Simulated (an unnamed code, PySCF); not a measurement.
Vertical ionisation energy to the doublet of organics with oxygen, in eV, species as SMILES. Conventions: no dispersion term unless named; spin-orbit terms left out; non-relativistic; 6-31G* and kin with 6d, 5d where marked; UHF or UKS for open shells; each state is the SCF solution reached for its charge and spin. First-principles rows: single points at B3LYP-D3(BJ) geometries (unnamed code).

wB97M-V/def2-TZVPD (unnamed code) is a level with limits of its own, not a measurement.

The rows were drawn at random among computed neutral closed-shell members with both values; the withheld row is one of them. Species whose geometry shows other bonds than their SMILES are left out. No case is left out for the size of its miss. Left out are saddle points of the reference geometry, anions that the best level run finds unbound, excited spin states, species near biochemistry, cases with under five habitual levels, runs that failed or whose electronic state is in doubt, and table entries that another table contradicts. Sets whose x spans too little for a line are not fitted.

| case | M06-2X/6-31G* (5d) (PySCF) (x) | wB97M-V/def2-TZVPD (unnamed code) (y) |
|---|---|---|
| c1ccoc1 | 8.89 | 8.92 |
| C1CO1 | 10.58 | 10.62 |
| COC=O [methyl formate] | 11.04 | 11.03 |
| CC(C)=O [propan-2-one] | 9.66 | 9.68 |
| CCO | 10.56 | 10.61 |
| O=CC | 10.18 | 10.19 |

### Question
Fit y = a + b·x by least squares, and use it to estimate the value at wB97M-V/def2-TZVPD (unnamed code) for COC [methoxymethane], where M06-2X/6-31G* (5d) (PySCF) gives 10.01 eV.

### Answer
Means: x 10.1517, y 10.1750. Sums about the means: Sxx 2.9737, Sxy 2.9549. Slope b = Sxy/Sxx = 0.9937, intercept a = mean y - b·mean x = 0.087; the rows scatter about the line by 0.019 (root mean square). Prediction for COC [methoxymethane]: 10.03 eV. The value at wB97M-V/def2-TZVPD (unnamed code) is 10.02 eV, so the fit misses by +0.01 eV, against -0.01 eV without it. The fit is meant for species like these alone.
